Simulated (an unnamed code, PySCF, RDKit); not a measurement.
Pair of molecules: HCl (SMILES Cl) (first 2 atoms) with H2S (SMILES S); geometry from B3LYP-D3(BJ)/def2-TZVP, rigid monomers moved along the line of their centres of mass till H2···S3 is 2.15 Å.
(charge 0, multiplicity 1):
| atom | x (Å) | y (Å) | z (Å) |
|---|---|---|---|
| Cl | 0.5536 | 0.1862 | -0.6266 |
| H | 0.4726 | 0.3489 | 0.6605 |
| S | 0.2987 | 0.4172 | 2.8013 |
| H | -0.8325 | -0.3071 | 2.7785 |
| H | 1.0687 | -0.6743 | 2.9447 |

Counterpoise-corrected where a basis set is named; no monomer relaxation. Rows marked so take none. RDKit's UFF carries no charges.

Rows in 6-311+G**, 6-31G* carry no dispersion term and start afresh at each structure (6-31G* with six Cartesian d functions). MP2/6-31G* freezes PySCF's default core.

Programs: unnamed code (Gaussian basis) for Hartree–Fock, density functionals and correlated methods; PySCF for 6-311+G** rows, 6-31G* rows; RDKit for the force fields.

Q: One of these levels gives -163.9 meV for the interaction energy. Which?
A) B3LYP/6-311+G** (no counterpoise)
B) PBE/def2-TZVPPD
C) MP2/6-31G* (no counterpoise)
D) UFF

A: B, PBE/def2-TZVPPD. The others give 1075.4 (UFF), -105.1 (B3LYP/6-311+G** (no counterpoise)), -57.1 (MP2/6-31G* (no counterpoise))

The unnamed code is an electronic-structure program.
